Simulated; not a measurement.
Ideal-gas functions of H₂MgS, SMILES `[MgH][SH]` at 500 K and 1 bar, from a frequency run at PBE0-D4/def2-TZVP.

Molar mass 58.39 g/mol, point group Cs (symmetry number 1), electronic degeneracy 1, moments of inertia 1.76, 83.032, 84.792 u Å². Harmonic wavenumbers (cm⁻¹, unscaled): 290, 316, 434, 528, 1648, 2699.

Use S(trans) = R[1.5 ln M + 2.5 ln T − 1.1517]; rotational temperatures θ = 24.2544 K / I; S(rot) = R[ln(√π/σ · √(T³/θAθBθC)) + 1.5]; for each mode x = 1.438777 ν̃/T, S = R[x/(eˣ − 1) − ln(1 − e⁻ˣ)] and H = RT x/(eˣ − 1); 1 cm⁻¹ = 0.0119627 kJ/mol; R = 8.31446 J/(mol·K).

Task: By hand: the entropy, in J/(mol·K).

Result: Translation 170.3. Rotation: θ = 13.7809, 0.2921, 0.286 K, giving 94.2. Vibration, mode by mode: 10.06, 9.39, 6.99, 5.59, 0.42, 0.03, in all 32.5. Electronic 0.0. Sum 297.0 J/(mol·K).

Task: By hand: H − E and G − E in kJ/mol, counted from the electronic energy.

Result: Zero-point energy ½ × 5915 × 0.0119627 = 35.4; thermal vibration 9.3; translation, rotation and pV give 4 RT = 16.6. H − E = 61.3 kJ/mol, and G − E = 61.3 − 500 × 297.0/1000 = -87.2 kJ/mol.

Vibration gives 11 % of the entropy.

Wall times of runs on this molecule (4 atoms): PBE0-D4/def2-TZVP relaxation, 3.2 s; PBE0-D4/def2-TZVP vibrational analysis, 12 s. They ran on 2 threads (processor not recorded). The program was a development build.
